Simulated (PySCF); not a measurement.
**HBS (hydrogen boron sulfide) at revPBE/def2-TZVPPD**

What is the energy change on altering one bond length of HBS (hydrogen boron sulfide) at revPBE/def2-TZVPPD? The job is set up through a Python script.

Program for the calculation: PySCF 2.14.0.

1 further run of the same task is left out (set aside as unsound or not needed). Runs told in other sessions of the task aren't counted.

## 1. The system as given

The species is HBS (3 atoms), meant as a singlet with charge 0. As SMILES, `B=S`. The coordinates come from a GFN2-xTB relaxation.

Bond lengths: B1–S2 1.592 Å, B1–H3 1.144 Å. Angles: S2–B1–H3 179.9°.

## 2. The energy at revPBE/def2-TZVPPD

Input file run.py:

```python
from pyscf import gto, dft

mol = gto.M(
    atom=[
    ('B', (-0.041030, -0.016100, 0.142540)),
    ('S', (0.395320, 0.146510, -1.379660)),
    ('H', (-0.354300, -0.130410, 1.237110)),
],
    basis='def2-tzvppd',
    spin=0,
    max_memory=1860,
    verbose=4,
    charge=0,
)

mf = dft.RKS(mol)
mf.xc = 'revpbe'
mf.conv_tol = 1e-10
mf.grids.level = 5
mf.kernel()
if not mf.converged:
    mf = mf.newton().run(mf.mo_coeff, mf.mo_occ)

etot = mf.e_tot
print(f'total energy: {etot:.8f} hartree')
```

Started as:

```
OMP_NUM_THREADS=1 python run.py
```

Standard output:

```text
PySCF version 2.14.0

[INPUT] num. atoms = 3
[INPUT] num. electrons = 22
[INPUT] charge = 0
[INPUT] spin (= nelec alpha-beta = 2S) = 0
[INPUT] symmetry False subgroup None
[INPUT] Mole.unit = angstrom
[INPUT] Symbol           X                Y                Z      unit          X                Y                Z       unit  Magmom
[INPUT]  1 B     -0.041030000000  -0.016100000000   0.142540000000 AA   -0.077535462891  -0.030424590605   0.269361561796 Bohr   0.0
[INPUT]  2 S      0.395320000000   0.146510000000  -1.379660000000 AA    0.747046531563   0.276863774510  -2.607179545017 Bohr   0.0
[INPUT]  3 H     -0.354300000000  -0.130410000000   1.237110000000 AA   -0.669529965933  -0.246439183905   2.337799085961 Bohr   0.0

nuclear repulsion = 32.0014586742696
number of shells = 37
number of NR pGTOs = 143
number of NR cGTOs = 105
basis = def2-tzvppd
ecp = {}

[... 53 lines left out ...]
converged SCF energy = -423.592500029476
total energy: -423.59250003 hartree
```

Wall time 7.8 s (1 thread of Arm Neoverse V1, shared host); peak memory 0.51 GiB.

## 3. The distorted shape at the same level

Input file input.py:

```python
from pyscf import gto, dft

molecule = gto.M(
    atom='B 0.005967 0.001049 -0.021667; S 0.442317 0.163659 -1.543867; H -0.354300 -0.130410 1.237110',
    spin=0,
    basis='def2-tzvppd',
    charge=0,
    verbose=3,
    max_memory=1860,
)

mf = dft.RKS(molecule, xc='revpbe')
mf.grids.level = 5
mf.conv_tol = 1e-10
mf.kernel()
if not mf.converged:
    mf = mf.newton().run(mf.mo_coeff, mf.mo_occ)

energy = mf.e_tot
print('E(%s) = %.9f' % ('REVPBE', energy))
```

Started as:

```
OMP_NUM_THREADS=1 python input.py
```

Standard output:

```text
converged SCF energy = -423.586360780197
E(REVPBE) = -423.586360780
```

It took 7.8 s on 1 thread of Arm Neoverse V1, shared host; peak memory 0.51 GiB.

## 4. Summary of results

Level: revPBE/def2-TZVPPD.

| quantity | value |
| --- | --- |
| first shape: total energy | -423.59250 Eh |
| first shape: dipole moment | 1.24 D |
| first shape: HOMO energy | -7.39 eV |
| first shape: LUMO energy | -2.08 eV |
| first shape: HOMO–LUMO gap | 5.31 eV |
| distorted shape: total energy | -423.58636 Eh |
| distorted shape: dipole moment | 1.17 D |
| distorted shape: HOMO energy | -7.43 eV |
| distorted shape: LUMO energy | -2.09 eV |
| distorted shape: HOMO–LUMO gap | 5.34 eV |
| energy change with the B1–H3 bond stretched from 1.144 to 1.316 Å | 0.167 eV |

**Reading.** With the B1–H3 bond stretched from 1.144 to 1.316 Å the energy rises by 0.17 eV (3.9 kcal/mol). The first shape isn't relaxed at this level, so the change isn't measured from a minimum. Mulliken charges (distorted shape) run from -0.23 on S2 to +0.19 on B1; in a basis this large or diffuse they mean little.
